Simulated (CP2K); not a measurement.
**C2H3N (SMILES C#CN): a first try and a second**

Wanted: energy and gradient of C2H3N, B97-2-D3(0)/SVP-MOLOPT-PBE-ae (ngrids 4, three body dispersion yes).

The calculation is run with CP2K 2026.2.

## 1. The molecule

C2H3N: 6 atoms, total charge 0, spin state singlet. As SMILES, `C#CN`. The shape is that of a PBE0-D4/def2-TZVP optimisation.

Bond lengths: C1–C2 1.202 Å, C2–N3 1.344 Å, C1–H4 1.063 Å, N3–H5 1.009 Å, N3–H6 1.009 Å. Angles: C1–C2–N3 177.2°, C2–C1–H4 179.7°, C2–N3–H5 115.0°, C2–N3–H6 115.0°, H5–N3–H6 112.2°.

## 2. First attempt

The input, run.inp:

```
&FORCE_EVAL
  METHOD QS
  &DFT
    BASIS_SET_FILE_NAME BASIS_MOLOPT_UZH
    POTENTIAL_FILE_NAME POTENTIAL
    CHARGE 1
    &QS
      METHOD GAPW
      EPS_DEFAULT 1.0E-10
    &END
    &MGRID
      CUTOFF 280
      REL_CUTOFF 60
      NGRIDS 4
    &END
    &POISSON
      PERIODIC NONE
      POISSON_SOLVER MULTIPOLE
    &END
    ! SCF settings
    &SCF
      SCF_GUESS ATOMIC
      EPS_SCF 1.0E-07
      MAX_SCF 80
      ADDED_MOS 3
      &DIAGONALIZATION
        ALGORITHM STANDARD
      &END
      &MIXING
        METHOD DIRECT_P_MIXING
        ALPHA 0.4
      &END
    &END
    &XC
      &XC_FUNCTIONAL
        &HYB_GGA_XC_B97_2
        &END
      &END
      ! exact exchange
      &HF
        FRACTION 0.21
        &SCREENING
          EPS_SCHWARZ 1.0E-09
        &END
        &MEMORY
          MAX_MEMORY 1050
        &END
      &END
      &VDW_POTENTIAL
        POTENTIAL_TYPE PAIR_POTENTIAL
        &PAIR_POTENTIAL
          TYPE DFTD3
          PARAMETER_FILE_NAME dftd3.dat
          REFERENCE_FUNCTIONAL B97-2
          R_CUTOFF 15
          CALCULATE_C9_TERM T
        &END
      &END
    &END
    &PRINT
      &MOMENTS
        PERIODIC F
        REFERENCE COM
        MAX_MOMENT 1
      &END
      &MO ON
        ENERGIES T
        OCCUPATION_NUMBERS T
        NDIGITS 6
        &EACH
          QS_SCF 0
        &END
        ADD_LAST NUMERIC
      &END
      &HIRSHFELD OFF
      &END
    &END
  &END
  ! atoms, cell and kinds
  &SUBSYS
    ! box in angstrom
    &CELL
      ABC 10.8 8.5 9.6
      PERIODIC NONE
    &END
    &COORD
      C     -1.168700    -0.477700    -0.707000
      C     -0.183100    -0.153000    -0.100700
      N      0.923600     0.147300     0.599600
      H     -2.040400    -0.760400    -1.244800
      H      1.728200     0.390500     0.041600
      H      0.782500     0.789200     1.365100
    &END
    &TOPOLOGY
      &CENTER_COORDINATES
      &END
    &END
    &KIND C
      BASIS_SET SVP-MOLOPT-PBE-ae
      POTENTIAL ALL
    &END
    &KIND N
      BASIS_SET SVP-MOLOPT-PBE-ae
      POTENTIAL ALL
    &END
    &KIND H
      BASIS_SET SVP-MOLOPT-PBE-ae
      POTENTIAL ALL
    &END
  &END
  &PRINT
    &FORCES ON
    &END
  &END
&END

&GLOBAL
  PROJECT run
  RUN_TYPE ENERGY_FORCE
  PRINT_LEVEL MEDIUM
&END
```

The run is started by

```
$ OMP_NUM_THREADS=1 cp2k.psmp run.inp > run.out
```

The log of the run:

```text
CP2K| version string:                                       CP2K version 2026.2
 CP2K| Input file name                                                   run.inp

 GLOBAL| Basis set file name                                    BASIS_MOLOPT_UZH
 GLOBAL| Potential file name                                           POTENTIAL
 GLOBAL| Coordinate file name                                      __STD_INPUT__
 GLOBAL| Method name                                                        CP2K
 GLOBAL| Project name                                                        run
 GLOBAL| Run type                                                   ENERGY_FORCE
 GLOBAL| FFT library                                                       FFTW3
 GLOBAL| Diagonalization library                                       ScaLAPACK
 GLOBAL| Global print level                                               MEDIUM
 GLOBAL| Total number of message passing processes                             1
 GLOBAL| Number of threads for this process                                    1
 GLOBAL| CPU model name                                 Intel(R) Xeon(R) 6975P-C

 CELL| Volume [angstrom^3]:                                           881.280000
 CELL| Vector a [angstrom]:      10.800     0.000     0.000   |a| =    10.800000
 CELL| Vector b [angstrom]:       0.000     8.500     0.000   |b| =     8.500000
 CELL| Vector c [angstrom]:       0.000     0.000     9.600   |c| =     9.600000
 CELL| Angle (b,c), alpha [degree]:                                    90.000000
 CELL| Angle (a,c), beta  [degree]:                                    90.000000
 CELL| Angle (a,b), gamma [degree]:                                    90.000000
 CELL| Numerically orthorhombic:                                             YES
 CELL| Periodicity                                                          NONE

 GENERATE|  Preliminary Number of Bonds generated:                             0
 GENERATE|  Achieved consistency in connectivity generation.

 PW_GRID| Information for grid number                                          1
 PW_GRID| Cutoff [a.u.]                                                     27.3
 PW_GRID| spherical cutoff:                                                   NO
 PW_GRID|   Bounds   1              0      49                Points:          50
 PW_GRID|   Bounds   2              0      49                Points:          50
 PW_GRID|   Bounds   3              0      49                Points:          50
 PW_GRID| Volume element (a.u.^3)  0.4758E-01     Volume (a.u.^3)      5947.1723
 PW_GRID| Grid span                                                    HALFSPACE

 *******************************************************************************
 *   ___                                                                       *
 *  /   \                                                                      *
 * [ABORT]                                                                     *
 *  \___/            Use the LSD option for an odd number of electrons         *
 *    |                                                                        *
 *  O/|                                                                        *
 * /| |                                                                        *
 * / \                                                   qs_environment.F:2033 *
 *******************************************************************************

 ===== Routine Calling Stack =====

            2 qs_init_subsys
            1 CP2K
```

Wall time 1.1 s (1 thread of Intel Xeon 6975P-C (Granite Rapids), shared host); peak memory 0.2 GiB.

## 3. Diagnosis

The input was rejected.

The log says `\___/            Use the LSD option for an odd number of electrons`. Cause: the electron count doesn't fit the spin or reference typed: an even count needs an odd multiplicity, an odd count an even one. To mend it: charge 0 in place of 1.

## 4. The mended input

The input, gas.inp:

```
&GLOBAL
   PROJECT gas
   RUN_TYPE ENERGY_FORCE
   PRINT_LEVEL MEDIUM
&END GLOBAL

&FORCE_EVAL
   METHOD QS
   &DFT
      BASIS_SET_FILE_NAME BASIS_MOLOPT_UZH
      POTENTIAL_FILE_NAME POTENTIAL
      ! Quickstep
      &QS
         METHOD GAPW
         EPS_DEFAULT 1.0E-10
      &END QS
      &MGRID
         CUTOFF 280
         REL_CUTOFF 60
         NGRIDS 4
      &END MGRID
      &POISSON
         PERIODIC NONE
         POISSON_SOLVER MULTIPOLE
      &END POISSON
      ! self-consistent field
      &SCF
         SCF_GUESS ATOMIC
         EPS_SCF 1.0E-07
         MAX_SCF 80
         ADDED_MOS 3
         &DIAGONALIZATION
            ALGORITHM STANDARD
         &END DIAGONALIZATION
         &MIXING
            METHOD DIRECT_P_MIXING
            ALPHA 0.4
         &END MIXING
      &END SCF
      ! exchange and correlation
      &XC
         &XC_FUNCTIONAL
            &HYB_GGA_XC_B97_2
            &END HYB_GGA_XC_B97_2
         &END XC_FUNCTIONAL
         ! exact exchange
         &HF
            FRACTION 0.21
            &SCREENING
               EPS_SCHWARZ 1.0E-09
            &END SCREENING
            &MEMORY
               MAX_MEMORY 1050
            &END MEMORY
         &END HF
         &VDW_POTENTIAL
            POTENTIAL_TYPE PAIR_POTENTIAL
            &PAIR_POTENTIAL
               TYPE DFTD3
               PARAMETER_FILE_NAME dftd3.dat
               REFERENCE_FUNCTIONAL B97-2
               R_CUTOFF 15
               CALCULATE_C9_TERM T
            &END PAIR_POTENTIAL
         &END VDW_POTENTIAL
      &END XC
      &PRINT
         &MOMENTS
            PERIODIC F
            REFERENCE COM
            MAX_MOMENT 1
         &END MOMENTS
         &MO ON
            ENERGIES T
            OCCUPATION_NUMBERS T
            NDIGITS 6
            &EACH
               QS_SCF 0
            &END EACH
            ADD_LAST NUMERIC
         &END MO
         &HIRSHFELD OFF
         &END HIRSHFELD
      &END PRINT
   &END DFT
   &SUBSYS
      &CELL
         ABC 10.8 8.5 9.6
         PERIODIC NONE
      &END CELL
      &COORD
         C     -1.168700    -0.477700    -0.707000
         C     -0.183100    -0.153000    -0.100700
         N      0.923600     0.147300     0.599600
         H     -2.040400    -0.760400    -1.244800
         H      1.728200     0.390500     0.041600
         H      0.782500     0.789200     1.365100
      &END COORD
      &TOPOLOGY
         &CENTER_COORDINATES
         &END CENTER_COORDINATES
      &END TOPOLOGY
      &KIND C
         BASIS_SET SVP-MOLOPT-PBE-ae
         POTENTIAL ALL
      &END KIND
      &KIND N
         BASIS_SET SVP-MOLOPT-PBE-ae
         POTENTIAL ALL
      &END KIND
      &KIND H
         BASIS_SET SVP-MOLOPT-PBE-ae
         POTENTIAL ALL
      &END KIND
   &END SUBSYS
   &PRINT
      &FORCES ON
      &END FORCES
   &END PRINT
&END FORCE_EVAL
```

The run is started by

```
$ OMP_NUM_THREADS=1 cp2k.psmp gas.inp > gas.out
```

The log of the run:

```text
CP2K| version string:                                       CP2K version 2026.2
 CP2K| Input file name                                                   gas.inp

[... 283 lines left out ...]
  Decoupling Energy:                                               0.0001002601
[... 7 lines left out ...]
  Decoupling Energy:                                               0.0001902798
[... 7 lines left out ...]
  Decoupling Energy:                                               0.0002043380
[... 7 lines left out ...]
  Decoupling Energy:                                               0.0002043192
[... 17 lines left out ...]
  Core Hamiltonian energy:                                    -20.45016902762813
[... 3 lines left out ...]
  Dispersion energy:                                           -0.00123312623747
[... 39 lines left out ...]
  Decoupling Energy:                                               0.0002043190
[... 49 lines left out ...]
 -------------------------------------------------------------------------------
```

Wall time 62 s (1 thread of Intel Xeon 6975P-C (Granite Rapids), shared host); peak memory 0.62 GiB.

## 5. Outcome

Level: B97-2-D3(0)/SVP-MOLOPT-PBE-ae (ngrids 4, three body dispersion yes).

| quantity | value |
| --- | --- |
| total energy | -132.51795 Eh |
| dipole moment | 1.90 D |
| HOMO energy | -6.37 eV |
| LUMO energy | 1.35 eV |
| HOMO–LUMO gap | 7.72 eV |
| dispersion energy | -3.24 kJ/mol |
| largest force on an atom | 0.742 eV/Å |

In words: Mulliken charges run from -0.69 on N3 to +0.28 on H6. The largest force is 0.74 eV/Å: the shape isn't a stationary point for this species at this level.
